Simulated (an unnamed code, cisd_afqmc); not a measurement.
System: C$_{4}$H$_{6}$, charge 0, singlet. C4H6 (SMILES C1=CCC1).
B3LYP-D3(BJ)/def2-TZVP minimum from the unnamed code:
```
C
H 1 1.0921
H 1 1.0921 2 108.70
C 1 1.5154 2 115.86 3 -132.52
C 4 1.3350 1 94.44 2 -115.44
H 5 1.0824 4 133.44 1 -180.00
H 4 1.0824 5 133.44 6 0.00
C 5 1.5154 6 132.12 4 -180.00
H 8 1.0921 5 115.86 6 -64.56
H 8 1.0921 9 108.70 5 -132.52
```

Quantity: atomisation energy (electronic, to ground-state atoms), in kJ/mol. Open shells are spin-unrestricted; no spin-orbit coupling. Cores are frozen in correlated methods. Rows without X2C or -DK are non-relativistic. AFQMC is phaseless with a CISD trial state; ± is one standard error, without the phaseless bias. Outlying blocks are dropped, and bars are widened where a walk drifts. Over all cases where full CI ran beside it in this data, AFQMC minus full CI had a median of +0.1 mEh and passed +0.4 mEh in a tenth of the cases. CBS(X,Y): correlation extrapolated as X^-3, Hartree-Fock from the larger set (Q,5: extrapolated as (X+1)exp(-9√X)). A bracket is a step between two methods taken in the basis named. The functionals are non-relativistic, so their misses hold any scalar relativity. 'core' is core correlation in cc-pwCVTZ, 'X2C' scalar relativity in cc-pVTZ-DK, both at CCSD(T). For partners of very few electrons the exact lower level stands in for a higher one.

| level | program | atomisation energy (kJ/mol) | difference against the last row |
|---|---|---|---|
| HF/cc-pVQZ | unnamed code | 3124.9 | -1066.3 |
| wB97X-V/def2-TZVPD | unnamed code | 4184.8 | -6.4 |
| MP2/CBS(cc-pVQZ,cc-pV5Z) | unnamed code | 4246.8 | 55.6 |
| CCSD/cc-pVQZ | unnamed code | 4074.4 | -116.8 |
| AFQMC/CISD/cc-pVTZ | cisd_afqmc | 4084.4 ± 1.5 | -106.8 |
| CCSD(T)/CBS(cc-pVQZ,cc-pV5Z) + [AFQMC/CISD - CCSD(T)]/cc-pVTZ + core + X2C | unnamed code + cisd_afqmc | 4189.5 ± 1.5 | -1.7 |
| CCSD(T)/CBS(cc-pVQZ,cc-pV5Z) + [CCSDT(Q) - CCSD(T)]/cc-pVDZ + core + X2C | unnamed code | 4191.2 | 0.0 |
